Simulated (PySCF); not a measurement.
Compound: C5H7N.
Atom-mapped SMILES: `[CH3:1][n:2]1[cH:3][cH:4][cH:5][cH:6]1` (hydrogens: H7, H8, H9 on C1; H10 on C3; H11 on C4; H12 on C5; H13 on C6)

Method: PBE0-D3(BJ)/def2-SVP geometry optimisation, gas phase in PySCF; density fitting, grid level 1; the optimiser is geomeTRIC in internal coordinates, started from a GFN2-xTB structure with every atom displaced at random (about 0.01 Å).

Geometry at step 0:
```
atom  x, y, z in Å
C1      1.8669   -0.0090    0.2454
N2      0.4159    0.0008    0.0745
C3     -0.3802   -1.1067    0.0148
C4     -1.6223   -0.7158   -0.1913
C5     -1.6602    0.6803   -0.2811
C6     -0.3668    1.1038   -0.1089
H7      2.1652    0.9394    0.7289
H8      2.3721   -0.0497   -0.7301
H9      2.1535   -0.8215    0.8783
H10     0.0568   -2.0869    0.1531
H11    -2.5161   -1.3668   -0.2604
H12    -2.5048    1.3177   -0.4212
H13     0.0258    2.0977   -0.1123
```

Problem. Give the atomic forces at this geometry.

Solution. 
```
atom  Fx (eV/Å)  Fy (eV/Å)  Fz (eV/Å)
  C1     -1.099      1.411     -0.632
  N2      1.062      0.211      0.205
  C3      3.062     -0.954      0.550
  C4     -4.339     -0.590     -0.578
  C5      0.538      0.474      0.093
  C6     -0.051     -0.300     -0.044
  H7     -0.013     -0.231     -0.021
  H8      0.132     -0.208     -0.009
  H9      0.343     -0.851      0.512
 H10      0.017     -0.259     -0.001
 H11      0.585      0.252      0.026
 H12     -0.682      0.391     -0.141
 H13      0.444      0.654      0.040
```

The largest, 4.42 eV/Å, acts on C4; the rms over all components is 0.993 eV/Å. The forces sum to zero within rounding, as they must for an isolated molecule in no field.

Problem. Give the force on C4 in Eh/bohr and in nN.

Solution. 4.417 eV/Å ÷ 51.422 = 0.08589 Eh/bohr, and 4.417 eV/Å × 1.602 = 7.08 nN.

Problem. How far is this geometry from the end of the optimisation?

Solution. 0.186 eV above it, and 0.040 Å rms away after alignment. The bonds farthest from their final lengths, with half the difference of the two atoms' forces along the bond (positive lengthens):

| bond | now (Å) | final (Å) | force along bond (eV/Å) |
| --- | --- | --- | --- |
| C3–C4 | 1.318 | 1.379 | +3.63 |
| C1–H9 | 1.069 | 1.099 | +1.39 |
| C1–N2 | 1.461 | 1.439 | -1.13 |
| C4–C5 | 1.399 | 1.421 | +0.44 |
| C5–H12 | 1.067 | 1.088 | +0.47 |
| C6–H13 | 1.069 | 1.088 | +0.53 |

The angle farthest from its final value is H8–C1–H9, 112.0° against 108.6°.

Of the 6 listed bonds off by 0.010 Å or more, this force points towards the final length in 6.

What follows is the cost of the whole optimisation. Time: 35 s wall; peak memory 0.50 GiB. Hardware: one thread of an Arm Neoverse V2, no GPU, shared host with 96 logical CPUs at a one-minute load of 44.
